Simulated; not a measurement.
Consider the substitution at a C–N bond: `C#CC(C)N` + CH₃OH → `C#CC(C)OC` + NH₃.

Isolated molecules relaxed with PBE0-D4/def2-TZVP; ΔE leaves out vibrations. CCSD(T)/CBS is the MP2 limit (def2-TZVPP, def2-QZVPP) plus CCSD(T) − MP2 in def2-TZVPP, frozen cores. This one scheme is used for every species. One conformer a species, not always the lowest.

| species | HF/def2-QZVPP energy (Eh) |
| --- | --- |
| `C#CC(C)N` | -210.01784 |
| CH₃OH | -115.10098 |
| `C#CC(C)OC` | -268.89496 |
| NH₃ | -56.22439 |

Problem. Work out ΔE.

Solution. ΔE = (-268.89496) + (-56.22439) − (-210.01784) − (-115.10098) = -0.00053 Eh = -1.4 kJ/mol. CCSD(T)/CBS gives -5.3 kJ/mol.

Largest T1 diagnostic among the species: 0.011.

The D4 term adds −3.4 kJ/mol with B3LYP and −2.1 kJ/mol with PBE0; it sums over pairs of atoms, weighted by their polarisabilities, and B3LYP, whose exchange is more repulsive, gets the larger term. In def2-TZVPP, CCSD(T) changes the Hartree–Fock value by −4.8 kJ/mol (the triples alone add −1.5 kJ/mol) and MP2 changes it by −4.5 kJ/mol.

B3LYP here is the variant with VWN-RPA as its local correlation; programs differ in this.

Wall times of runs on species here (4 to 14 atoms): PBE0-D4/def2-TZVPP single point (4 runs), 0.46 to 3.8 s each; CCSD(T)/def2-TZVPP single point (4 runs), 1.6 s to 19 min each. They ran on 2 to 4 threads of various AMD EPYC and Arm Neoverse processors (where recorded). Some hosts were shared, and the program was a development build.
